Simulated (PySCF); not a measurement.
Species: butylamine, C4H11N.
Z-matrix (Å and degrees, PBE0-D3(BJ)/def2-TZVP geometry), rows numbered from 1:
```
C 
C   1  1.5188
C   2  1.5196  1  112.97
C   3  1.5252  2  114.13  1   178.76
N   4  1.4535  3  116.65  2    63.65
H   1  1.0936  2  111.02  3    59.39
H   1  1.0935  2  111.08  3   -60.08
H   1  1.0923  2  111.67  3   179.61
H   2  1.0957  1  109.14  3  -122.21
H   2  1.0967  1  109.67  3   121.86
H   3  1.0972  2  109.11  1    56.93
H   3  1.0981  2  109.40  1   -58.72
H   4  1.0944  3  109.11  2  -174.06
H   4  1.0958  3  109.23  2   -58.63
H   5  1.0121  4  110.83  3   -61.52
H   5  1.0133  4  110.43  3    56.68
```

Computed at PBE0/pcSseg-2 (PySCF, non-relativistic), with Q(14N) = 0.02044 b: N5, 14N (I = 1): χzz = -5.119 MHz, η = 0.132.

Where would the pure quadrupole (NQR) lines of 14N at N5 fall for the rigid, isolated species?

From ν± = (3/4)|χ|(1 ± η/3) and ν0 = |χ|η/2: ν+ 4.008 MHz, ν− 3.670 MHz, ν0 0.339 MHz (primary amine nitrogen).

In a crystal, neighbours and librations shift these lines. One conformer (not necessarily the lowest) at the PBE0-D3(BJ)/def2-TZVP geometry, without solvent, vibrations or thermal averaging.

Timing: the PBE0/pcSseg-2 NMR shielding run behind this (16 atoms in its input) took 48 s of wall time on one thread of Arm Neoverse V2, with a peak memory of 1.4 GiB. The host was shared, so the time is rough.
